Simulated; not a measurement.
Tetradymite Sb₂Te₃ was calculated with LDA (plane waves, PAW).

Rigid layers of the crystal as relaxed at this level are moved apart or together:

| run | layer repeat (Å) | energy against free layers (meV/Å²) | gap on the mesh (eV) |
|---|---|---|---|
| 1 | 9.8533 | -20.64 | 0.138 |
| 2 | 10.003 | -19.98 | 0.072 |
| 3 | 10.153 | -18.68 | 0.024 |
| 4 | 10.353 | -16.46 | 0.156 |
| 5 | 10.653 | -12.84 | 0.340 |
| 6 | 11.153 | -7.56 | 0.433 |
| 7 | 12.153 | -1.81 | 0.527 |
| 8 | 14.153 | 0.26 | 0.607 |

The lowest energy of these points lies at a layer repeat of 9.85 Å, the shortest one run, so the minimum isn't bracketed and may lie shorter still. The 0.26 meV/Å² at the widest repeat is too small to be read as a repulsion between layers.

Spin–orbit coupling is not included. The gaps are read on a 10 × 10 × 10 k-mesh, which can miss band edges and crossings between its points: the true gaps can be smaller, and the rise towards the shortest repeats doesn't show that a gap reopens there.

Note: LDA has no dispersion term either, though it tends to give short spacings of layers, chains or molecules.
